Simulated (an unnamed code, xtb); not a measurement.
# C2H6O2+: which of two structures lies lower

Structure X is a doublet given by its coordinates and structure Y is the doublet with the links of `C[OH+][CH]O`. Both are isolated ions in the gas phase, relaxed with B3LYP-D3(BJ)/def2-SVP; the shapes shown needn't be the lowest conformers.

X (Å):

```xyz
10

C    -1.2743    0.5039   -0.4158
C     0.0796   -0.7334   -0.6475
O    -1.8421    0.7494   -1.5828
O     1.0722   -0.1806   -1.3290
H    -1.9146   -0.1111    0.2330
H    -0.7263    1.3252    0.0714
H    -0.4836   -1.4601   -1.2478
H     0.2681   -0.9996    0.4045
H     1.7746    0.1870   -0.7604
H    -1.4364    1.4933   -2.0668
```

Close contacts (Å): C1–C2 1.85, C1–O3 1.32, C2–O4 1.32, C1–H5 1.10, C1–H6 1.10, C2–H7 1.10, C2–H8 1.10, O3–H10 0.98, O4–H9 0.98.

Y (Å):

```yaml
atoms:
  - { symbol: C, position_ang: [-1.9322, -0.9908, -0.7940] }
  - { symbol: C, position_ang: [0.5127, -0.7581, -0.0708] }
  - { symbol: O, position_ang: [-0.8612, -0.3402, 0.0473] }
  - { symbol: O, position_ang: [0.6149, -2.0361, 0.2515] }
  - { symbol: H, position_ang: [-1.6205, -0.8190, -1.8295] }
  - { symbol: H, position_ang: [-2.8548, -0.4500, -0.5560] }
  - { symbol: H, position_ang: [-1.9699, -2.0540, -0.5313] }
  - { symbol: H, position_ang: [-1.1246, -0.2400, 0.9862] }
  - { symbol: H, position_ang: [0.9875, -0.3183, -0.9566] }
  - { symbol: H, position_ang: [1.5077, -2.3888, 0.0879] }
```

Question: Estimate which is lower in electronic energy at CCSD(T)/def2-SVP + ΔMP2/def2-TZVPP, and by roughly how much.

Answer: The CCSD(T)/def2-SVP + ΔMP2/def2-TZVPP calculation puts structure X lower, by 0.337 eV.

The same difference at several levels:

```tsv
level	geometry	E(Y) − E(X) (eV)	departure from the last row (eV)	job, with rough time for the two
B3LYP-D3(BJ)/def2-SVP	B3LYP-D3(BJ)/def2-SVP	+0.456	+0.119	optimisation, 2 min
HF/def2-SVP	B3LYP-D3(BJ)/def2-SVP	−0.300	−0.637	part of the CCSD(T) run
MP2/def2-SVP	B3LYP-D3(BJ)/def2-SVP	+0.229	−0.108	part of the CCSD(T) run
CCSD(T)/def2-SVP	B3LYP-D3(BJ)/def2-SVP	+0.215	−0.122	single point
CCSD(T)/def2-SVP + ΔMP2/def2-TZVPP	B3LYP-D3(BJ)/def2-SVP	+0.337		single point, 38 s
```

HF/def2-SVP puts the two in the other order. The largest departure from CCSD(T)/def2-SVP + ΔMP2/def2-TZVPP is that of HF/def2-SVP, 0.637 eV. Levels run at GFN2-xTB geometries aren't shown. The last row adds to CCSD(T) the change of the MP2 difference between the two basis sets, here +0.122 eV.

With harmonic frequencies from B3LYP-D3(BJ)/def2-SVP (ideal gas, rigid rotor, one conformer each, 298.15 K, 1 atm): the zero-point term adds −0.017 eV; ΔH is +0.330 and ΔG +0.308 eV.

Open shells are spin-unrestricted. The correlated steps freeze 4 core orbitals. Run with the unnamed code; the last row on 2 threads of Arm Neoverse V1 on a shared host.
